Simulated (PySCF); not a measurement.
O2S, triplet, at a GFN2-xTB geometry (a higher spin typed on purpose: for a closed-shell molecule this is an excited state). Base run: BLYP/cc-pVDZ (PySCF).

PySCF was given this input:
```python
from pyscf import gto, scf, dft

mol = gto.M(
    atom='''
O    -1.266836    0.436461   -0.024666
S    -0.018368   -0.373545    0.019250
O     1.303571    0.310630   -0.013833
''',
    basis='cc-pvdz',
    charge=0,
    spin=2,
    verbose=4,
)

mf = dft.UKS(mol)
mf.xc = 'blyp'
mf.kernel()
mf.analyze()
```

The base run was repeated with changes; each row names its change, and settings that it needs were set with it.

```tsv
change	ΔE vs base (eV)	<S^2>	SCF cycles	dipole (D)
base	0.00	2.005	11	1.26
charge = 1; multiplicity = 4	12.11	3.758	10	-
reference = restricted open-shell	0.05	2.000	10	1.28
charge = 2; multiplicity = 3	___	___	11	-
charge = 0; multiplicity = 7	16.59	12.006	10	0.97
charge = 0; multiplicity = 5	7.61	6.006	11	0.99
charge = 1; multiplicity = 2	___	___	11	-
charge = 1; multiplicity = 2; reference = restricted open-shell	8.85	0.750	11	-
charge = -1; multiplicity = 2	-2.62	0.751	10	-
charge = -1; multiplicity = 2; reference = restricted open-shell	-2.60	0.750	10	-
charge = 0; multiplicity = 7; reference = restricted open-shell	16.69	12.000	10	0.97
charge = 0; multiplicity = 1	___	___	10	___
```

Question: Fill in the missing entries.

Answer: 
- charge = 2; multiplicity = 3, ΔE vs base (eV): 29.93
- charge = 2; multiplicity = 3, <S^2>: 2.009
- charge = 1; multiplicity = 2, ΔE vs base (eV): 8.82
- charge = 1; multiplicity = 2, <S^2>: 0.754
- charge = 0; multiplicity = 1, ΔE vs base (eV): -2.67
- charge = 0; multiplicity = 1, <S^2>: 0.000
- charge = 0; multiplicity = 1, dipole (D): 1.64

Open shells are given as the SCF converged; they aren't shown to be the lowest states, and a large step between rows can be another state.

All states are at the same geometry, so the differences are vertical. Another spin state of an ion may lie lower. Anions depend strongly on diffuse functions, and one that lies above the neutral species isn't bound at this level. A row whose <S^2> is well above S(S+1) is a mixture of spin states.
